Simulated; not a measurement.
in.yaml

```yaml
crystal:
  periodic: [false, false, false]
  atoms:
    - {symbol: Cl, position_ang: [0.106078, 0.222714, 1.559995]}
    - {symbol: Ga, position_ang: [-0.058796, 0.289575, -0.774740]}
    - {symbol: F, position_ang: [0.017824, -1.478331, -0.067863]}
basis:
  gaussian: {orbitals: cc-pVDZ}
magnetization: {spin_polarized: true, initial_magnetization: 3}
hamiltonian: {xc: {name: PBE-QIDH}}
correlation: {electrons: outside_noble_gas}
```

```sh
$ dft run in.yaml --threads 1 --pin off --events-out ev --progress --plain --max-ram 2393MiB
```

Q: Roughly how long does this take on 1 thread of Arm Neoverse V1, shared host, and how much host memory?

A: 10 s wall and 0.17 GiB.

```
654 factors; integrals over basis functions are off by at most 4.4e-4 eV
mean field evaluation 1: about -67579.4410 eV, gradient 1.8e1 eV
mean field evaluation 2: about -67579.4746 eV, gradient 1.8e1 eV
mean field evaluation 4: about -67581.2535 eV, gradient 2.1e0 eV
mean field evaluation 8: about -67581.3685 eV, gradient 4.7e-1 eV
mean field evaluation 16: about -67581.3777 eV, gradient 5.5e-3 eV
mean field evaluation 32: about -67581.3777 eV, gradient 1.4e-6 eV
mean field -67581.37771432 eV, -2483.5698226982 hartree, gradient 1.4e-6 eV, S^2 3.763141; 6 other end points of the search recorded, 0 dependent functions left out
20 core orbitals not correlated, not the lowest: weight in the atoms' cores, before any rotation towards them, 0.932 or more for the frozen orbitals, at most 0.064 for the correlated occupied ones
reference -67581.37772488 eV, -2483.5698230863 hartree; 10, 7 occupied and 29, 32 virtual orbitals, 654 factors
second order -10.79935976 eV of doubles, -0.00000000 eV of singles
Total energy: -67584.97751147 eV, -2483.7021128033 hartree
```
